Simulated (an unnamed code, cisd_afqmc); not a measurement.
Species: AlF3, charge 0, singlet. AlF3 (SMILES [F][Al]([F])[F]).
B3LYP-D3(BJ)/def2-TZVP minimum from the unnamed code:
```xyz
4

Al     0.0000     0.0000     0.0000
F     -0.0003     1.6340     0.0254
F      1.4150    -0.8162    -0.0451
F     -1.4147    -0.8178     0.0197
```
Charge 0, spin multiplicity 1.

Atomisation energy term by term, kcal/mol (programs: unnamed code, cisd_afqmc). Open shells are spin-unrestricted; no spin-orbit coupling. Correlated methods leave the cores frozen. Rows without X2C or -DK are non-relativistic. The Monte Carlo rows (phaseless AFQMC, CISD trial, step 0.005/hartree) carry one-sigma bars that omit the constraint's bias. Outlying blocks are dropped, and bars are widened where a walk drifts. Over all cases where full CI ran beside it in this data, AFQMC minus full CI had a median of +0.1 mEh and passed +0.4 mEh in a tenth of the cases. CBS(X,Y): correlation extrapolated as X^-3, Hartree-Fock from the larger set (Q,5: extrapolated as (X+1)exp(-9√X)). A bracket is a step between two methods taken in the basis named. '+ core + X2C': CCSD(T) terms for core correlation (cc-pwCVTZ, 1s frozen past Ne) and scalar relativity (cc-pVTZ-DK). For partners of very few electrons the exact lower level stands in for a higher one.

| term | basis | kcal/mol |
|---|---|---|
| Hartree-Fock | CBS(cc-pV(Q+d)Z,cc-pV(5+d)Z) | 322.32 |
| CCSD correlation | CBS(cc-pV(Q+d)Z,cc-pV(5+d)Z) | 100.79 |
| (T) | CBS(cc-pV(Q+d)Z,cc-pV(5+d)Z) | 8.17 |
| CCSDT(Q) - CCSD(T) | cc-pV(D+d)Z | 0.61 |
| core correlation | cc-pwCVTZ | -0.79 |
| scalar relativity | X2C, cc-pVTZ-DK | -1.27 |
| minus zero-point energy | B3LYP-D3(BJ)/def2-TZVP, harmonic | -4.83 |
| sum: D0 |  | 425.0 |

The step beyond CCSD(T) by other levels: AFQMC/CISD in cc-pV(T+d)Z 0.85 ± 0.33; AFQMC/CISD in cc-pV(Q+d)Z 0.03 ± 0.23 kcal/mol.
